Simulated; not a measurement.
Compare A (`C=C=C(C)F`) with its isomer B (`FC1C=CC1`).

Isolated molecules relaxed with PBE0-D4/def2-TZVP; ΔE leaves out vibrations. CCSD(T)/CBS is the MP2 limit (def2-TZVPP, def2-QZVPP) plus CCSD(T) − MP2 in def2-TZVPP, frozen cores. Functionals use def2-TZVPP. B3LYP here is the variant with VWN-RPA as its local correlation; programs differ in this.

A:

```xyz
10

C    -0.754    1.810   -0.798
C    -0.486    0.752   -0.093
C    -0.191   -0.318    0.589
C     0.813   -1.353    0.251
F    -0.840   -0.573    1.749
H    -1.519    1.799   -1.570
H    -0.228    2.748   -0.639
H     1.563   -1.425    1.043
H     1.310   -1.110   -0.687
H     0.332   -2.330    0.155
```

B:

```xyz
10

F    -1.7048   -1.1237   -0.3998
C    -0.9182   -0.1204    0.1250
C    -0.1812    0.7442   -0.8559
C     1.0096    0.4387   -0.3373
C     0.4707   -0.5686    0.6497
H    -1.5260    0.4181    0.8586
H    -0.5190    1.4115   -1.6387
H     2.0130    0.8071   -0.5170
H     0.6834   -1.6108    0.4048
H     0.6724   -0.3962    1.7106
```

**Question.** Which isomer does CCSD(T)/CBS put lower? Give the gap. (An estimate is asked.)

**Answer.** The program gave: B, by 5.1 kcal/mol.

**Question.** Give E(B) − E(A) in kcal/mol with LDA (SPW92), BLYP-D4, PBE0-D4, PBE-D4, B3LYP, HF/def2-TZVPP, MP2/def2-TZVPP. (An estimate is asked.)

**Answer.** Computed: LDA (SPW92) -5.1, BLYP-D4 3.4, PBE0-D4 -5.3, PBE-D4 -2.1, B3LYP 1.1, HF/def2-TZVPP -3.2, MP2/def2-TZVPP -6.7. The order is the other way round with BLYP-D4, B3LYP.

**Question.** Does the order hold for the free energy at 298.15 K (harmonic terms from PBE0-D4)? (Estimate.)

**Answer.** Computed: Yes: G(B) − G(A) = -2.5 kcal/mol.

Largest T1 diagnostic: 0.012.

From r2SCAN to r2SCAN0 (25 % exact exchange), in def2-TZVPP and without D4, E(B) − E(A) moves by −3.0 kcal/mol. Leaving LDA and LC-ωPBE aside and taking each functional with its dispersion term where it has one, the values, not all of them listed here, spread over 11.3 kcal/mol, from PBE-QIDH to BLYP-D4. LDA lies −3.4 kcal/mol from PBE without D4.

Wall times of runs on species here (10 atoms): BLYP-D4/def2-TZVPP single point (2 runs), 2.6 to 3.1 s each; LC-wPBE/def2-TZVPP single point, 3.3 s; PBE0-D4/def2-TZVPP single point (2 runs), 3.4 to 3.7 s each; MP2/def2-QZVPP single point (2 runs), 34 to 35 s each; CCSD(T)/def2-TZVPP single point (2 runs), 1.9 to 2.9 min each; PBE0-D4/def2-TZVP vibrational analysis (2 runs), 2.9 to 3.6 min each. They ran on 2 threads of Arm Neoverse V1 (where recorded). Some hosts were shared, so the times are rough. The program was a development build.
